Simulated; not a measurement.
Compare A (`NC1=CC1`) with its isomer B (`CC1C=N1`).

Gas-phase electronic energies from the program, PBE0-D4/def2-TZVP geometries. CCSD(T)/CBS is the MP2 limit (def2-TZVPP, def2-QZVPP) plus CCSD(T) − MP2 in def2-TZVPP, frozen cores. DFT in def2-TZVPP. B3LYP here is the variant with VWN-RPA as its local correlation; programs differ in this. One conformer a species, not always the lowest.

A:

Z-matrix (Å, degrees):
```
C
C 1 1.480
C 1 1.508 2 51.4
H 1 1.094 2 119.4 3 106.6
H 1 1.094 2 119.4 3 -106.7
N 2 1.351 1 141.5 3 174.8
H 3 1.074 1 145.2 2 -176.6
H 6 1.007 2 117.3 1 168.6
H 6 1.005 2 116.6 1 26.8
```

B:

Z-matrix (Å, degrees):
```
C
C 1 1.499
H 1 1.093 2 110.9
H 1 1.092 2 111.0 3 120.2
H 1 1.094 2 110.9 3 -119.6
C 2 1.443 1 123.2 3 -141.1
N 2 1.527 1 118.6 3 -82.8
H 2 1.089 1 115.5 3 58.5
H 6 1.084 2 152.6 1 -76.7
```

Problem. Which isomer does CCSD(T)/CBS put lower? Give the gap. (Best estimate.)

Solution. Computed: B, by 9.2 kcal/mol.

Problem. Give E(B) − E(A) in kcal/mol with BLYP-D4, B3LYP, PBE-D4, B2PLYP, ωB97M-V, CCSD/def2-TZVPP, r2SCAN-D4. (Estimate.)

Solution. Computed: BLYP-D4 -7.3, B3LYP -6.4, PBE-D4 -5.4, B2PLYP -8.0, ωB97M-V -7.6, CCSD/def2-TZVPP -10.0, r2SCAN-D4 -6.2. None reverses the order clearly.

Problem. Does the order hold for the free energy at 298.15 K (harmonic terms from PBE0-D4)? (Estimate.)

Solution. Computed: Yes: G(B) − G(A) = -9.8 kcal/mol, for one conformer each.

Largest T1 diagnostic: 0.011.

Leaving LDA and LC-ωPBE aside and taking each functional with its dispersion term where it has one, the values, not all of them listed here, spread over 3.3 kcal/mol, from ωB97X-V to HSE06-D4. LDA lies +4.8 kcal/mol from PBE without D4. From r2SCAN to r2SCAN0 (25 % exact exchange), in def2-TZVPP and without D4, E(B) − E(A) moves by +0.9 kcal/mol.

Wall times of runs on species here (9 atoms): BLYP-D4/def2-TZVPP single point (2 runs), 1.7 to 1.9 s each; PBE-D4/def2-TZVPP single point (2 runs), 2.2 to 2.4 s each; r2SCAN-D4/def2-TZVPP single point (2 runs), 3.7 to 4.6 s each; wB97M-V/def2-TZVPP single point (2 runs), 9 to 9.5 s each; MP2/def2-QZVPP single point (2 runs), 17 to 19 s each; PBE0-D4/def2-TZVP vibrational analysis (2 runs), 88 to 97 s each. They ran on 2 threads of Arm Neoverse V1 or Arm Neoverse V2. The hosts were shared, so the times are rough. The program was a development build.
